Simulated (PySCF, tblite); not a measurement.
# C5H10O2: Lewis adducts, NMR shifts, part 3 of 4

tblite 0.8.0 and PySCF 2.14.0. Atoms count from 0. Earlier steps stand in the parts before.

## 21. Single point (HO−): wB97X-D3(BJ)/ma-def2-SVP in dichloromethane

Geometry: PBE0-D3(BJ)/ma-def2-SVP.

The job: settings as JSON, then the geometry in Å.

```
{"job": {"kind": "sp", "xc": "wB97X", "basis": "ma-def2-SVP", "d3": "d3bj", "grid": 2, "solvent": "dichloromethane"}, "charge": -1, "multiplicity": 1}
O     -0.080164    -0.301277     0.352455
H      0.085667     0.303806    -0.380751
```

Output:

```text
final grid: 16584 points
cycle   1  E = -75.8779388474  dE = -1.133e-03  |g| = 4.154e-02  |ddm| = 1.517e-01
cycle   2  E = -75.8778490052  dE =  8.984e-05  |g| = 4.823e-02  |ddm| = 5.218e-02
cycle   3  E = -75.8782902853  dE = -4.413e-04  |g| = 4.004e-03  |ddm| = 3.100e-02
cycle   4  E = -75.8782984672  dE = -8.182e-06  |g| = 6.301e-04  |ddm| = 1.147e-02
cycle   5  E = -75.8782988011  dE = -3.339e-07  |g| = 1.998e-04  |ddm| = 2.177e-03
cycle   6  E = -75.8782988155  dE = -1.441e-08  |g| = 1.060e-05  |ddm| = 4.119e-04
cycle   7  E = -75.8782988156  dE = -1.079e-10  |g| = 1.261e-06  |ddm| = 9.433e-05
converged SCF energy = -75.8782988156
```


## 22. Lewis adducts: wB97X-D3(BJ)/ma-def2-SVP

This step combines the energies above: geometries from PBE0-D3(BJ)/ma-def2-SVP, zero-point and thermal terms from GFN2-xTB.

The job: settings as JSON, then the geometry in Å.

```
{"job": {"kind": "la", "atoms": [2], "partners": ["H-", "OH-"], "geom": {"xc": "PBE0", "basis": "ma-def2-SVP", "d3": "d3bj", "grid": 1}, "level": {"xc": "wB97X", "basis": "ma-def2-SVP", "d3": "d3bj", "solvents": ["dichloromethane"]}}, "charge": 0, "multiplicity": 1}
C      2.787823    -0.359392     0.189866
O      1.432055    -0.258809     0.592293
C      0.580804     0.250487    -0.308334
O      0.931614     0.629474    -1.397332
C     -0.842319     0.240460     0.204598
C     -1.683726     1.290858    -0.503530
C     -1.418907    -1.169331     0.040517
H      2.883977    -0.992903    -0.704181
H      3.201158     0.633624    -0.040022
H      3.325498    -0.807873     1.033042
H     -0.790331     0.462944     1.283068
H     -2.713265     1.279403    -0.116004
H     -1.716843     1.098939    -1.585915
H     -1.273706     2.301075    -0.359338
H     -1.469476    -1.448998    -1.023475
H     -0.811341    -1.918658     0.568293
H     -2.440166    -1.209697     0.448315
```

Output (the driver's rows laid out field by field):

```text
Lewis adducts, wB97X-D3(BJ)/ma-def2-SVP // PBE0-D3(BJ)/ma-def2-SVP

row 1
  formula                 C5H11O2
  charge                  -1
  multiplicity            1
  smiles                  CO[C@H]([O-])C(C)C
  kept                    yes
  pieces                  1
  point_group             C1
  partner                 H-
  start_atom              2
  bound_to                2 C 1.137
  nearest                 2 C 1.137
  parent_bonds_kept       yes
  electronic              146.51
  enthalpy                133.45
  free_energy             98.97
  solution                dichloromethane 50.4
  partner_charge          0.012

row 2
  formula                 C5H11O3
  charge                  -1
  multiplicity            1
  smiles                  CO[C@]([O-])(O)C(C)C
  kept                    yes
  pieces                  1
  point_group             C1
  partner                 OH-
  start_atom              2
  bound_to                2 C 1.467
  nearest                 2 C 1.467
  parent_bonds_kept       yes
  electronic              149.28
  enthalpy                144.79
  free_energy             98.45
  solution                dichloromethane 23.6
  partner_charge          -0.329
```

It took 6.7 min on 1 thread of Arm Neoverse V1, shared host.

Some single points behind these values are not shown above.

Energy given off on binding (kJ/mol, gas phase, 298 K for the thermal columns):

```csv
partner,nearest atom,electronic,enthalpy,free energy
H-,"C2, 1.14 Å",146.5,133.4,99.0
OH-,"C2, 1.47 Å",149.3,144.8,98.5
```

Enthalpies in a continuum (kJ/mol, same sign): dichloromethane: H- 50.4, OH- 23.6.

## 23. NMR shifts: GIAO PBE0/pcSseg-1

The job, as its differences from that of step 22:

```diff
@@ -1,2 +1,2 @@
-{"job": {"kind": "la", "atoms": [2], "partners": ["H-", "OH-"], "geom": {"xc": "PBE0", "basis": "ma-def2-SVP", "d3": "d3bj", "grid": 1}, "level": {"xc": "wB97X", "basis": "ma-def2-SVP", "d3": "d3bj", "solvents": ["dichloromethane"]}}, "charge": 0, "multiplicity": 1}
+{"job": {"kind": "nmr", "xc": "PBE0", "basis": "pcSseg-1", "pop": false}, "charge": 0, "multiplicity": 1}
 C      2.787823    -0.359392     0.189866
```

Level: GIAO PBE0/pcSseg-1 NMR shielding, non-relativistic, gas phase.

Output:

```text
coarse grid: 13808 points
cycle   1  E = -346.3682849751  dE =  8.440e-01  |g| = 8.811e-01  |ddm| = 3.431e+00
cycle   2  E = -346.0720002007  dE =  2.963e-01  |g| = 1.550e+00  |ddm| = 1.589e+00
cycle   3  E = -346.5034328580  dE = -4.314e-01  |g| = 2.623e-01  |ddm| = 1.152e+00
cycle   4  E = -346.5160424298  dE = -1.261e-02  |g| = 7.720e-02  |ddm| = 2.155e-01
cycle   5  E = -346.5169382950  dE = -8.959e-04  |g| = 2.306e-02  |ddm| = 4.868e-02
cycle   6  E = -346.5170516712  dE = -1.134e-04  |g| = 5.196e-03  |ddm| = 1.978e-02
cycle   7  E = -346.5170573758  dE = -5.705e-06  |g| = 1.185e-03  |ddm| = 4.610e-03
final grid: 132176 points
cycle   8  E = -346.5805655239  dE = -2.395e-05  |g| = 1.419e-02  |ddm| = 2.555e-02
cycle   9  E = -346.5805137355  dE =  5.179e-05  |g| = 2.199e-02  |ddm| = 2.313e-02
cycle  10  E = -346.5806035447  dE = -8.981e-05  |g| = 2.669e-03  |ddm| = 1.445e-02
cycle  11  E = -346.5806048460  dE = -1.301e-06  |g| = 4.415e-04  |ddm| = 1.700e-03
cycle  12  E = -346.5806048776  dE = -3.161e-08  |g| = 1.608e-04  |ddm| = 3.763e-04
cycle  13  E = -346.5806048828  dE = -5.149e-09  |g| = 2.440e-05  |ddm| = 1.265e-04
cycle  14  E = -346.5806048829  dE = -1.260e-10  |g| = 6.549e-06  |ddm| = 2.840e-05
converged SCF energy = -346.5806048829

GIAO shielding tensors (ppm)
atom      isotropic    diamagn.    paramagn.     s11        s22        s33       span
  0 C      132.166     242.983    -110.817    102.729    117.000    176.770     74.041
  1 O      147.161     402.301    -255.140    -35.295    227.125    249.653    284.948
  2 C        1.783     254.220    -252.437    -98.728     34.989     69.088    167.816
  3 O      -97.645     403.578    -501.223   -385.586   -241.683    334.334    719.920
  4 C      149.010     247.548     -98.537    136.578    142.404    168.049     31.471
  5 C      165.429     246.004     -80.575    153.181    159.569    183.535     30.354
  6 C      162.017     246.941     -84.924    145.359    155.144    185.549     40.190
  7 H       27.655      28.674      -1.019     23.871     25.559     33.534      9.663
  8 H       27.597      28.228      -0.630     23.769     25.390     33.633      9.864
  9 H       27.771      27.833      -0.062     23.945     26.173     33.196      9.251
 10 H       29.042      32.647      -3.606     25.519     28.311     33.296      7.777
 11 H       30.564      29.032       1.532     26.295     28.388     37.009     10.714
 12 H       29.880      29.815       0.065     26.535     28.160     34.945      8.410
 13 H       30.159      29.463       0.696     25.937     27.663     36.877     10.939
 14 H       30.323      30.219       0.104     27.045     28.512     35.412      8.367
 15 H       29.851      30.405      -0.555     25.076     28.731     35.745     10.669
 16 H       30.200      29.555       0.644     26.203     27.804     36.592     10.390
```

Run time: 19 s. Hardware: 1 thread of Arm Neoverse V1, shared host; peak memory 0.99 GiB.

No reference compound was run at this level, so shieldings alone are listed. Atoms listed in one row are averaged.

```csv
atoms,environment,σ (ppm)
C2,ester carbonyl carbon,1.8
C0,methyl carbon bonded to O,132.2
C4,sp3 CH α to a carbonyl,149.0
"C5, C6",methyl carbon,163.7
"H7, H8, H9",hydrogen on a methyl carbon bonded to O,27.67
H10,hydrogen on an sp3 CH α to a carbonyl,29.04
"H11, H12, H13, H14, H15, H16",hydrogen on a methyl carbon,30.16
O3,ester carbonyl oxygen,-97.6
O1,ester alkoxy oxygen,147.2
```

## 24. NMR shifts (C₅H₁₁O₂−): GIAO PBE0/pcSseg-1

The job: settings as JSON, then the geometry in Å.

```
{"job": {"kind": "nmr", "xc": "PBE0", "basis": "pcSseg-1", "pop": false}, "charge": -1, "multiplicity": 1}
C      2.482264    -0.520922     0.283820
O      1.471806    -0.961036    -0.549844
C      0.541188     0.163169    -1.017650
O      1.131318     1.287758    -1.219915
C     -0.611717     0.200630     0.038578
C     -1.619089     1.266368    -0.365135
C     -1.275957    -1.152942     0.244289
H      3.343581    -1.213035     0.208858
H      2.806509     0.497754    -0.006735
H      2.182772    -0.486288     1.359421
H     -0.136378     0.518621     0.986422
H     -2.418220     1.394300     0.388279
H     -2.102860     0.995891    -1.322409
H     -1.099795     2.224383    -0.516544
H     -1.719247    -1.513814    -0.701952
H     -0.535841    -1.901734     0.563067
H     -2.087690    -1.108022     0.993791
H      0.115032    -0.356103    -1.934799
```

Method: GIAO PBE0/pcSseg-1 NMR shielding, non-relativistic, gas phase.

Output:

```text
coarse grid: 14424 points
cycle   1  E = -346.8586451043  dE =  6.429e-01  |g| = 1.061e+00  |ddm| = 3.512e+00
cycle   2  E = -345.6591693565  dE =  1.199e+00  |g| = 2.398e+00  |ddm| = 8.980e+00
cycle   3  E = -347.0441804012  dE = -1.385e+00  |g| = 4.774e-01  |ddm| = 8.629e+00
cycle   4  E = -347.0891003890  dE = -4.492e-02  |g| = 1.835e-01  |ddm| = 7.258e-01
cycle   5  E = -347.0942264331  dE = -5.126e-03  |g| = 6.722e-02  |ddm| = 2.127e-01
cycle   6  E = -347.0950918536  dE = -8.654e-04  |g| = 1.684e-02  |ddm| = 7.048e-02
cycle   7  E = -347.0951512639  dE = -5.941e-05  |g| = 2.518e-03  |ddm| = 1.930e-02
cycle   8  E = -347.0951526126  dE = -1.349e-06  |g| = 9.144e-04  |ddm| = 4.443e-03
final grid: 137552 points
cycle   9  E = -347.1597116089  dE = -3.149e-05  |g| = 1.253e-02  |ddm| = 2.758e-02
cycle  10  E = -347.1596748738  dE =  3.674e-05  |g| = 1.886e-02  |ddm| = 2.631e-02
cycle  11  E = -347.1597417257  dE = -6.685e-05  |g| = 1.529e-03  |ddm| = 1.833e-02
cycle  12  E = -347.1597421919  dE = -4.662e-07  |g| = 2.646e-04  |ddm| = 1.950e-03
cycle  13  E = -347.1597421980  dE = -6.091e-09  |g| = 1.957e-04  |ddm| = 4.764e-04
cycle  14  E = -347.1597422050  dE = -7.068e-09  |g| = 2.148e-05  |ddm| = 2.051e-04
cycle  15  E = -347.1597422051  dE = -1.000e-10  |g| = 5.544e-06  |ddm| = 3.510e-05
converged SCF energy = -347.1597422051

GIAO shielding tensors (ppm)
atom      isotropic    diamagn.    paramagn.     s11        s22        s33       span
  0 C      143.757     241.234     -97.477    108.398    141.421    181.453     73.055
  1 O      263.774     401.326    -137.552    194.223    239.808    357.291    163.068
  2 C       66.840     237.044    -170.204     30.248     65.779    104.493     74.245
  3 O      192.590     400.041    -207.451     70.181    221.086    286.502    216.321
  4 C      147.426     247.921    -100.495    134.622    143.474    164.182     29.560
  5 C      160.747     247.233     -86.486    145.860    155.844    180.538     34.678
  6 C      162.843     247.890     -85.047    148.251    157.249    183.030     34.779
  7 H       29.137      28.401       0.736     24.294     27.467     35.650     11.356
  8 H       26.443      29.101      -2.658     22.162     26.530     30.637      8.475
  9 H       29.166      30.419      -1.253     23.517     27.946     36.034     12.517
 10 H       30.724      33.725      -3.001     28.498     29.599     34.075      5.577
 11 H       31.339      30.418       0.921     27.658     29.025     37.333      9.674
 12 H       31.188      30.759       0.429     28.292     28.923     36.349      8.057
 13 H       29.384      30.436      -1.052     24.075     29.088     34.988     10.913
 14 H       30.864      31.207      -0.343     27.977     28.727     35.889      7.912
 15 H       29.671      30.965      -1.294     24.003     29.936     35.074     11.072
 16 H       31.141      30.852       0.289     27.253     28.866     37.305     10.052
 17 H       25.510      30.295      -4.786     23.327     24.363     28.840      5.513
```

It took 22 s on 1 thread of Arm Neoverse V1, shared host; peak memory 1 GiB.

No reference compound was run at this level, so shieldings alone are listed. Atoms listed in one row are averaged.

```csv
atoms,environment,σ (ppm)
C2,"carbon bonded to C, 2 O, H",66.8
C0,"carbon bonded to O, 3 H",143.8
C4,"carbon bonded to 3 C, H",147.4
C5,"carbon bonded to C, 3 H",160.7
C6,"carbon bonded to C, 3 H",162.8
H17,"hydrogen on a carbon bonded to C, 2 O",25.51
"H7, H8, H9",hydrogen on a carbon bonded to O,28.25
"H14, H15, H16",hydrogen on a carbon bonded to C,30.56
"H11, H12, H13",hydrogen on a carbon bonded to C,30.64
H10,hydrogen on a carbon bonded to 3 C,30.72
O3,oxygen bonded to C,192.6
O1,oxygen bonded to 2 C,263.8
```

## 25. NMR shifts (C5H11O3−): GIAO PBE0/pcSseg-1

The job: settings as JSON, then the geometry in Å.

```
{"job": {"kind": "nmr", "xc": "PBE0", "basis": "pcSseg-1", "pop": false}, "charge": -1, "multiplicity": 1}
C      2.705141    -0.586957     0.303778
O      1.387839    -0.392871     0.682088
C      0.646260     0.517435    -0.218894
O      0.842446     0.314625    -1.471450
C     -0.815938     0.368552     0.290785
C     -1.712786     1.383784    -0.402763
C     -1.312553    -1.050189     0.051935
H      2.781056    -0.821202    -0.775297
H      3.336756     0.305889     0.502515
H      3.112586    -1.430072     0.890343
H     -0.805196     0.574485     1.376546
H     -2.765542     1.277965    -0.084141
H     -1.658584     1.234606    -1.494011
H     -1.381106     2.410378    -0.186124
H     -1.228013    -1.285648    -1.021991
H     -0.697066    -1.776562     0.602444
H     -2.367588    -1.169428     0.359602
O      1.093442     1.855486     0.182910
H      1.445247     2.167522    -0.658720
```

Method: GIAO PBE0/pcSseg-1 NMR shielding, non-relativistic, gas phase.

Output:

```text
coarse grid: 15512 points
cycle   1  E = -421.9747076867  dE =  9.030e-01  |g| = 1.190e+00  |ddm| = 3.647e+00
cycle   2  E = -421.5917745362  dE =  3.829e-01  |g| = 1.841e+00  |ddm| = 3.833e+00
cycle   3  E = -422.2393626494  dE = -6.476e-01  |g| = 2.657e-01  |ddm| = 2.963e+00
cycle   4  E = -422.2515100267  dE = -1.215e-02  |g| = 9.412e-02  |ddm| = 3.131e-01
cycle   5  E = -422.2528996270  dE = -1.390e-03  |g| = 2.695e-02  |ddm| = 8.317e-02
cycle   6  E = -422.2530403399  dE = -1.407e-04  |g| = 6.562e-03  |ddm| = 2.463e-02
cycle   7  E = -422.2530489997  dE = -8.660e-06  |g| = 1.536e-03  |ddm| = 6.882e-03
final grid: 148760 points
cycle   8  E = -422.3337138505  dE = -4.370e-05  |g| = 1.478e-02  |ddm| = 3.365e-02
cycle   9  E = -422.3336713968  dE =  4.245e-05  |g| = 2.130e-02  |ddm| = 2.687e-02
cycle  10  E = -422.3337547767  dE = -8.338e-05  |g| = 1.187e-03  |ddm| = 1.656e-02
cycle  11  E = -422.3337550450  dE = -2.683e-07  |g| = 3.341e-04  |ddm| = 1.280e-03
cycle  12  E = -422.3337550620  dE = -1.703e-08  |g| = 1.678e-04  |ddm| = 4.273e-04
cycle  13  E = -422.3337550671  dE = -5.079e-09  |g| = 3.257e-05  |ddm| = 1.649e-04
cycle  14  E = -422.3337550673  dE = -1.852e-10  |g| = 1.424e-05  |ddm| = 4.061e-05
converged SCF energy = -422.3337550673

GIAO shielding tensors (ppm)
atom      isotropic    diamagn.    paramagn.     s11        s22        s33       span
  0 C      140.195     240.544    -100.349    112.041    125.718    182.827     70.786
  1 O      236.936     403.119    -166.183    149.758    222.363    338.688    188.930
  2 C       63.286     238.214    -174.927     35.767     59.491     94.601     58.833
  3 O      219.603     403.410    -183.806    145.684    186.832    326.295    180.611
  4 C      145.188     244.705     -99.517    135.831    140.100    159.633     23.802
  5 C      163.040     246.777     -83.738    145.541    157.686    185.893     40.352
  6 C      162.999     247.170     -84.171    145.974    157.872    185.150     39.175
  7 H       27.014      29.460      -2.446     22.427     26.241     32.373      9.946
  8 H       28.371      28.730      -0.358     23.276     26.383     35.455     12.179
  9 H       28.963      28.951       0.011     24.610     27.069     35.209     10.599
 10 H       29.778      32.884      -3.106     27.669     28.535     33.130      5.461
 11 H       31.505      30.140       1.365     27.416     29.374     37.724     10.308
 12 H       30.107      30.471      -0.364     26.580     29.612     34.129      7.549
 13 H       29.810      30.185      -0.375     24.591     29.253     35.587     10.996
 14 H       30.226      30.945      -0.719     26.847     29.757     34.075      7.228
 15 H       29.978      31.157      -1.179     24.240     30.014     35.680     11.439
 16 H       31.509      30.825       0.684     27.266     29.399     37.862     10.596
 17 O      182.049     393.139    -211.091     11.681    215.783    318.682    307.001
 18 H       31.598      35.030      -3.431     27.496     28.775     38.525     11.028
```

Wall time 29 s (1 thread of Arm Neoverse V1, shared host); peak memory 1.1 GiB.

No reference compound was run at this level, so shieldings alone are listed. Atoms listed in one row are averaged.

```csv
atoms,environment,σ (ppm)
C2,"carbon bonded to C, 3 O",63.3
C0,"carbon bonded to O, 3 H",140.2
C4,"carbon bonded to 3 C, H",145.2
C6,"carbon bonded to C, 3 H",163.0
C5,"carbon bonded to C, 3 H",163.0
"H7, H8, H9",hydrogen on a carbon bonded to O,28.12
H10,hydrogen on a carbon bonded to 3 C,29.78
"H11, H12, H13",hydrogen on a carbon bonded to C,30.47
"H14, H15, H16",hydrogen on a carbon bonded to C,30.57
H18,hydrogen on an oxygen bonded to C,31.60
O17,"oxygen bonded to C, H",182.0
O3,oxygen bonded to C,219.6
O1,oxygen bonded to 2 C,236.9
```

## 26. Spectra of the species

The job: settings as JSON, then the geometry in Å.

```
{"job": {"kind": "la", "atoms": [2], "partners": ["H-", "OH-"], "geom": {"xc": "PBE0", "basis": "ma-def2-SVP", "d3": "d3bj", "grid": 1}, "level": {"xc": "wB97X", "basis": "ma-def2-SVP", "d3": "d3bj", "solvents": ["dichloromethane"]}, "spectra": true}, "charge": 0, "multiplicity": 1}
C      2.787823    -0.359392     0.189866
O      1.432055    -0.258809     0.592293
C      0.580804     0.250487    -0.308334
O      0.931614     0.629474    -1.397332
C     -0.842319     0.240460     0.204598
C     -1.683726     1.290858    -0.503530
C     -1.418907    -1.169331     0.040517
H      2.883977    -0.992903    -0.704181
H      3.201158     0.633624    -0.040022
H      3.325498    -0.807873     1.033042
H     -0.790331     0.462944     1.283068
H     -2.713265     1.279403    -0.116004
H     -1.716843     1.098939    -1.585915
H     -1.273706     2.301075    -0.359338
H     -1.469476    -1.448998    -1.023475
H     -0.811341    -1.918658     0.568293
H     -2.440166    -1.209697     0.448315
```

Output:

```text
nmr COC(=O)C(C)C +0: GIAO PBE0/pcSseg-1 NMR shielding, non-relativistic, gas phase
nmr CO[C@H]([O-])C(C)C -1: GIAO PBE0/pcSseg-1 NMR shielding, non-relativistic, gas phase
nmr CO[C@]([O-])(O)C(C)C -1: GIAO PBE0/pcSseg-1 NMR shielding, non-relativistic, gas phase
```

Wall time 70 s (1 thread of Arm Neoverse V1, shared host); peak memory 1.1 GiB.

This step only lists the spectra that were run on the species above.

## 27. Single point (C5H10O2): wB97X-D3(BJ)/pcseg-1

Geometry: PBE0-D3(BJ)/ma-def2-SVP.

The job, as its differences from that of step 26:

```diff
@@ -1,2 +1,2 @@
-{"job": {"kind": "la", "atoms": [2], "partners": ["H-", "OH-"], "geom": {"xc": "PBE0", "basis": "ma-def2-SVP", "d3": "d3bj", "grid": 1}, "level": {"xc": "wB97X", "basis": "ma-def2-SVP", "d3": "d3bj", "solvents": ["dichloromethane"]}, "spectra": true}, "charge": 0, "multiplicity": 1}
+{"job": {"kind": "sp", "xc": "wB97X", "basis": "pcseg-1", "d3": "d3bj", "grid": 2}, "charge": 0, "multiplicity": 1}
 C      2.787823    -0.359392     0.189866
```

Output:

```text
coarse grid: 13808 points
cycle   1  E = -346.8688515842  dE =  1.134e+00  |g| = 8.577e-01  |ddm| = 3.763e+00
cycle   2  E = -346.8131777255  dE =  5.567e-02  |g| = 1.087e+00  |ddm| = 1.344e+00
cycle   3  E = -347.0190047559  dE = -2.058e-01  |g| = 1.054e-01  |ddm| = 7.604e-01
cycle   4  E = -347.0206273337  dE = -1.623e-03  |g| = 6.020e-02  |ddm| = 1.035e-01
cycle   5  E = -347.0212955270  dE = -6.682e-04  |g| = 8.943e-03  |ddm| = 4.497e-02
cycle   6  E = -347.0213177537  dE = -2.223e-05  |g| = 3.173e-03  |ddm| = 1.252e-02
cycle   7  E = -347.0213212152  dE = -3.461e-06  |g| = 9.610e-04  |ddm| = 4.646e-03
final grid: 132176 points
cycle   8  E = -347.0851059390  dE = -2.603e-05  |g| = 6.870e-03  |ddm| = 2.002e-02
cycle   9  E = -347.0851051486  dE =  7.904e-07  |g| = 7.614e-03  |ddm| = 9.847e-03
cycle  10  E = -347.0851151970  dE = -1.005e-05  |g| = 4.690e-04  |ddm| = 4.678e-03
cycle  11  E = -347.0851152315  dE = -3.451e-08  |g| = 2.993e-04  |ddm| = 5.256e-04
cycle  12  E = -347.0851152479  dE = -1.637e-08  |g| = 8.927e-05  |ddm| = 2.955e-04
cycle  13  E = -347.0851152495  dE = -1.672e-09  |g| = 1.201e-05  |ddm| = 7.530e-05
converged SCF energy = -347.0851152495
```

Run time: 8.4 s. Hardware: 1 thread of Arm Neoverse V1, shared host; peak memory 0.82 GiB.

## 28. Single point (C5H11O2−): wB97X-D3(BJ)/pcseg-1

Geometry: PBE0-D3(BJ)/ma-def2-SVP.

The job: settings as JSON, then the geometry in Å.

```
{"job": {"kind": "sp", "xc": "wB97X", "basis": "pcseg-1", "d3": "d3bj", "grid": 2}, "charge": -1, "multiplicity": 1}
C      2.482264    -0.520922     0.283820
O      1.471806    -0.961036    -0.549844
C      0.541188     0.163169    -1.017650
O      1.131318     1.287758    -1.219915
C     -0.611717     0.200630     0.038578
C     -1.619089     1.266368    -0.365135
C     -1.275957    -1.152942     0.244289
H      3.343581    -1.213035     0.208858
H      2.806509     0.497754    -0.006735
H      2.182772    -0.486288     1.359421
H     -0.136378     0.518621     0.986422
H     -2.418220     1.394300     0.388279
H     -2.102860     0.995891    -1.322409
H     -1.099795     2.224383    -0.516544
H     -1.719247    -1.513814    -0.701952
H     -0.535841    -1.901734     0.563067
H     -2.087690    -1.108022     0.993791
H      0.115032    -0.356103    -1.934799
```

Output:

```text
coarse grid: 14424 points
cycle   1  E = -347.4051713494  dE =  8.584e-01  |g| = 9.847e-01  |ddm| = 3.852e+00
cycle   2  E = -347.3633131665  dE =  4.186e-02  |g| = 1.157e+00  |ddm| = 2.718e+00
cycle   3  E = -347.6058782037  dE = -2.426e-01  |g| = 8.649e-02  |ddm| = 1.551e+00
cycle   4  E = -347.6069248215  dE = -1.047e-03  |g| = 5.766e-02  |ddm| = 1.282e-01
cycle   5  E = -347.6075623401  dE = -6.375e-04  |g| = 1.025e-02  |ddm| = 6.081e-02
cycle   6  E = -347.6075844413  dE = -2.210e-05  |g| = 3.280e-03  |ddm| = 1.452e-02
cycle   7  E = -347.6075874555  dE = -3.014e-06  |g| = 5.745e-04  |ddm| = 5.468e-03
final grid: 137552 points
cycle   8  E = -347.6720850276  dE = -2.703e-05  |g| = 6.481e-03  |ddm| = 2.001e-02
cycle   9  E = -347.6720841078  dE =  9.197e-07  |g| = 7.251e-03  |ddm| = 1.145e-02
cycle  10  E = -347.6720934295  dE = -9.322e-06  |g| = 2.721e-04  |ddm| = 5.786e-03
cycle  11  E = -347.6720934571  dE = -2.764e-08  |g| = 1.572e-04  |ddm| = 7.158e-04
cycle  12  E = -347.6720934644  dE = -7.348e-09  |g| = 2.354e-05  |ddm| = 2.429e-04
converged SCF energy = -347.6720934644
```

Wall time 8.9 s (1 thread of Arm Neoverse V1, shared host); peak memory 0.88 GiB.

(Continued in part 4 of 4.)
